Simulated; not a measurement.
Input file:

```yaml
crystal:
  periodic: [false, false, false]
  atoms:
    - {symbol: P, position_ang: [-0.009096, 0.740815, 1.647145]}
    - {symbol: Ge, position_ang: [-0.009929, 0.140501, -1.000022]}
    - {symbol: Si, position_ang: [0.038035, -1.242700, 0.748551]}
    - {symbol: H, position_ang: [-0.064742, 1.736260, 0.595182]}
basis:
  gaussian: {orbitals: STO-3G}
magnetization: {spin_polarized: false, initial_magnetization: 2}
hamiltonian: {xc: {name: PBE0}, pseudopotentials: {relativity: scalar}}
correlation: {method: ccsdt_q, electrons: outside_noble_gas}
```

```sh
$ dft run in.yaml --threads 1 --pin off --events-out ev --progress --plain --max-ram 2393MiB
```

Output:

```
574 factors; integrals over basis functions are off by at most 6.3e-8 eV
mean field evaluation 1: about -73311.9267 eV, gradient 3.8e1 eV
mean field evaluation 2: about -73311.9260 eV, gradient 3.8e1 eV
mean field evaluation 4: about -73318.2586 eV, gradient 2.5e1 eV
mean field evaluation 8: about -73322.2224 eV, gradient 1.8e0 eV
mean field evaluation 16: about -73322.2450 eV, gradient 9.3e-3 eV
mean field evaluation 32: about -73322.1271 eV, gradient 1.8e0 eV
mean field evaluation 64: about -73310.8814 eV, gradient 2.1e1 eV
mean field evaluation 96: about -73321.0262 eV, gradient 3.7e0 eV
mean field -73322.24496900 eV, -2694.5428030083 hartree, gradient 4.9e-6 eV, S^2 2.000000; 8 other end points of the search recorded, 0 dependent functions left out
mean field evaluation 128: about -73269.0961 eV, gradient 1.4e-1 eV
24 core orbitals not correlated, not the lowest: weight in the atoms' cores, before any rotation towards them, 0.506 or more for the frozen orbitals, at most 0.252 for the correlated occupied ones
reference -73266.89405069 eV, -2692.5086942786 hartree; 8, 6 occupied and 5, 7 virtual orbitals, 574 factors
second order -3.80466222 eV of doubles, -0.31105713 eV of singles
cycle   1  -3.99687595 eV  change    1.3e-1 eV  update   1.4e-1
...
cycle  26  -4.65495678 eV  change    3.1e-4 eV  update   2.2e-4
cycle  27  -4.65478613 eV  change    1.7e-4 eV  update   1.1e-4
cycle  28  -4.65477291 eV  change    1.3e-5 eV  update   6.2e-5
cycle  29  -4.65485044 eV  change   -7.8e-5 eV  update   3.9e-5
cycle  30  -4.65484823 eV  change    2.2e-6 eV  update   2.2e-5
cycle  31  -4.65484205 eV  change    6.2e-6 eV  update   1.3e-5
cycle  32  -4.65482982 eV  change    1.2e-5 eV  update   6.6e-6
cycle  33  -4.65482731 eV  change    2.5e-6 eV  update   3.5e-6
cycle  34  -4.65482832 eV  change   -1.0e-6 eV  update   2.0e-6
cycle  35  -4.65482907 eV  change   -7.5e-7 eV  update   1.5e-6
perturbative correction -0.03277687 eV, -0.0012045278 hartree
WARN: in the space of 9 natural orbitals, full CI finds another state of this spin 0.844 eV below this run's state, or below the method's energy where it doesn't find this run's state
Total energy: -73271.58165663 eV, -2692.6809606194 hartree
Relativity: scalar
```

The program found a lower state of this spin, so this energy isn't the lowest state's.

Ran on 1 thread of Arm Neoverse V2, shared host: 8.5 s wall, 0.14 GiB peak host memory.
